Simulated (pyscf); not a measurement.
Elementary routes open to H₃C–In(CH₃)–Cl (SMILES [CH3][In]([CH3])[Cl]) + H₂ (SMILES [H][H]) in the gas phase (singlet surface):
A. H₃C–InH–CH₃ (SMILES [CH3][InH][CH3]) + HCl (SMILES Cl) (Cl–In, H–H broken; H–In, Cl–H formed)
B. CH₄ (SMILES C) + H₃C–InH–Cl (SMILES [CH3][InH][Cl]) (C–In, H–H broken; C–H, H–In formed)

Optimised with ωB97X-D3(BJ)/def2-SVP in PySCF.

Task: Rank the routes by free-energy barrier at 298 K, lowest first, for ωB97M-D3(BJ)/def2-TZVP energies (ideal gas, 1 atm, RRHO with modes under 100 cm⁻¹ raised to 100, one conformer, R ln 2 for chiral ones without a mode under 150 cm⁻¹).

Result: A (38.5 kcal/mol), B (50.6 kcal/mol)

Route A is the fastest of these, ahead of the next by 12.0 kcal/mol. The most stable products are those of B (ΔG = -9.2 kcal/mol), whose barrier is 12.0 kcal/mol higher: the kinetic and the thermodynamic product differ. At 1200 K A is still the fastest. A: On the product side the descent ends in an adduct with a Cl–In contact, 7.0 kcal/mol under the separated species and 4.5 kcal/mol under the saddle at ωB97X-D3(BJ)/def2-TZVP. B: On the product side the descent ends in a complex (not fully relaxed), 4.2 kcal/mol under the separated species and 54.5 kcal/mol under the saddle at ωB97X-D3(BJ)/def2-TZVP. Only these routes are compared; each barrier is that of the saddle found, and lower ones may exist. Elements past Kr carry the def2 core potentials, without spin-orbit coupling.
